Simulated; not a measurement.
## Relaxing Ta₃W

All numbers below come from DFT PBE, scalar-relativistic, plane waves, PAW. Cutoff 420 eV, Γ-centred k mesh, Gaussian smearing, no spin polarisation in the final step.

Ta₃W was placed on the Cu3Au (L1_2) structure type (Pm-3m, No. 221), with W in place of Au, Ta in place of Cu, at a guessed volume.

```
Ta W
1.0
     4.10207    0.00000    0.00000
     0.00000    4.10207    0.00000
     0.00000    0.00000    4.10207
Ta W
3 1
Direct
  0.00000 0.50000 0.50000
  0.50000 0.00000 0.50000
  0.50000 0.50000 0.00000
  0.00000 0.00000 0.00000
```

Cell and atoms relax at zero pressure; the relaxation can't lower the symmetry of the start. After a coarse first stage the cell is made exact in the group found at 0.06 Å.

Formation energies are uncorrected and refer to the elements' standard structures at the same level.

Q: What does it relax into?

A: It keeps Pm-3m (No. 221). The result has the Cu3Au (L1_2) structure. Conventional cell: a = 4.176 Å. Ta is coordinated by 4 W at 2.95 Å and 8 Ta at 2.95 Å; W is coordinated by 12 Ta at 2.95 Å.

```cif
data_structure
_symmetry_space_group_name_H-M 'Pm-3m'
_symmetry_Int_Tables_number 221
_cell_length_a 4.1763
_cell_length_b 4.1763
_cell_length_c 4.1763
_cell_angle_alpha 90.000
_cell_angle_beta 90.000
_cell_angle_gamma 90.000
_cell_volume 72.84
loop_
_atom_site_label
_atom_site_type_symbol
_atom_site_symmetry_multiplicity
_atom_site_Wyckoff_symbol
_atom_site_fract_x
_atom_site_fract_y
_atom_site_fract_z
_atom_site_occupancy
Ta1 Ta 3 c 0.00000 0.50000 0.50000 1
W1 W 1 a 0.00000 0.00000 0.00000 1
```

Q: What are its volume, energy, density and gap?

A: The volume per atom is 18.21 Å³ and the density is 16.57 g/cm³. The energy over the elements is 0.31 eV/atom and the gap on the 12×12×12 mesh is 0 eV (a metal).

The final run used a 12×12×12 mesh on its 4-atom cell and 0.10 eV smearing. For metals, differences of a few meV/atom aren't resolved. Spin–orbit coupling is left out. A structure relaxed within its symmetry needn't be a true minimum. The steps took roughly 50 core-seconds in all.

Cost: 3 runs of about 0.83 core-minutes in all, on Arm Neoverse V2 (shared hosts).